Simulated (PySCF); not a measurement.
**Calculated NMR parameters of maleonitrile**

| Quantity | Value |
| --- | --- |
| Formula | C4H2N2 |
| SMILES | N#C/C=C\C#N |
| Point group of the computed structure | C2v |
| Degrees of unsaturation | 5 |
| Carbon signals | 2 |
| Proton signals | 1 |

Structure with atom numbers: `[N:1]#[C:2]/[CH:3]=[CH:4]\[C:5]#[N:6]`; H(Xn) means a hydrogen on atom n.

Computational details: spin–spin couplings from B3LYP/pcJ-1, shieldings: GIAO PBE0/pcSseg-1, geometry from PBE0-D3(BJ)/def2-SVP, in PySCF 2.14.0 with density-fitted response routines (rapidly exchanging positions averaged, no solvent model, one computed conformer, non-relativistic).

References, each an isolated molecule treated in the same way: 1H, 13C vs TMS; 15N vs NH3.

| carbon | δC, type | δH (multiplicity, J in Hz) | HMBC from (abs. J ≥ 3 Hz) | span of the C tensor (ppm) |
| --- | --- | --- | --- | --- |
| C2/C5 | 118.8, C | – | H(C3)/H(C4) | 343 |
| C3/C4 | 125.8, CH | 5.86 (s) | – | 223 |

Other nuclei:
```
atoms  nucleus       environment  δ (ppm)  σ (ppm)
N1/N6      15N  nitrile nitrogen    350.2    -84.5
```

Selected couplings (Hz, signed; the shortest-range and largest first, 30 at most; isotopes 13C, 1H, 15N): 1J(C3,H(C3)) 186.4, 1J(C2,C3) 95.8, 1J(N1,C2) -19.8, 2J(N1,C3) 4.7, 2J(C2,C4) -3.8, 3J(N1,C4) -2.3, 3J(N1,H(C3)) -1.9.

- Carbon types of the structure: 2 × C, 2 × CH, which accounts for all hydrogens.
- δC 125.8: alkene CH; the olefinic region.
- δC 118.8: nitrile carbon; this is the usual window of a C≡N carbon, which has no attached hydrogen.
- δH 5.86: hydrogen on an alkene CH; a vinylic proton, deshielded by the sp2 carbon and the C=C anisotropy.

Shifts are as computed. Against solution values, carbons near 30 ppm lie about +2 ppm off and those near 130 ppm about +5 ppm. Of 1211 compounds with measured shifts, 218 miss one by over three times the rms of a fit or turn the order of signals round; such compounds aren't used in these exercises. Experimental scales use liquid or dissolved standards, which lie at an offset from isolated NH3 (liquid NH3: subtract about 20 ppm). Unscaled 15N shifts of sp2 nitrogen come out 20 to 40 ppm too high even then.

Wall time of the runs with 8 atoms in the input: PBE0/pcSseg-1 NMR shielding, 14 s; B3LYP/pcJ-1 indirect spin-spin coupling, 43 s. They ran on one thread (processor not recorded). This isn't a like-for-like benchmark.
